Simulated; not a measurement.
Reaction (isomerisation): `CC1=CS1` → `C=CC=S`

Gas-phase electronic energies from the program, PBE0-D4/def2-TZVP geometries. CCSD(T)/CBS is the MP2 limit (def2-TZVPP, def2-QZVPP) plus CCSD(T) − MP2 in def2-TZVPP, frozen cores. Each species was taken in one conformer, which may not be the lowest.

```
  species  CCSD/def2-TZVPP energy (Eh)
`CC1=CS1`                   -514.11128
 `C=CC=S`                   -514.15892
```

Work out ΔE.

ΔE = (-514.15892) − (-514.11128) = -0.04764 Eh = -29.9 kcal/mol. CCSD(T)/CBS gives -28.7 kcal/mol.

Largest T1 diagnostic among the species: 0.016.

At CCSD(T), def2-SVP lies −4.8 kcal/mol from the extrapolated value and def2-TZVPP −1.4 kcal/mol. From BLYP to BHLYP (50 % exact exchange), in def2-TZVPP and without D4, ΔE moves by +0.9 kcal/mol. In def2-TZVPP, CCSD(T) changes the Hartree–Fock value by +3.2 kcal/mol (the triples alone add −0.3 kcal/mol) and MP2 changes it by +6.6 kcal/mol.

Wall-clock times of runs on species here (8 atoms): CCSD(T)/def2-SVP single point (2 runs), 1.9 to 2.5 s each; PBE0-D4/def2-TZVP vibrational analysis (2 runs), 80 to 96 s each. They ran on 2 threads of Arm Neoverse V1 or Arm Neoverse V2. The hosts were shared with other jobs. The program was a development build.
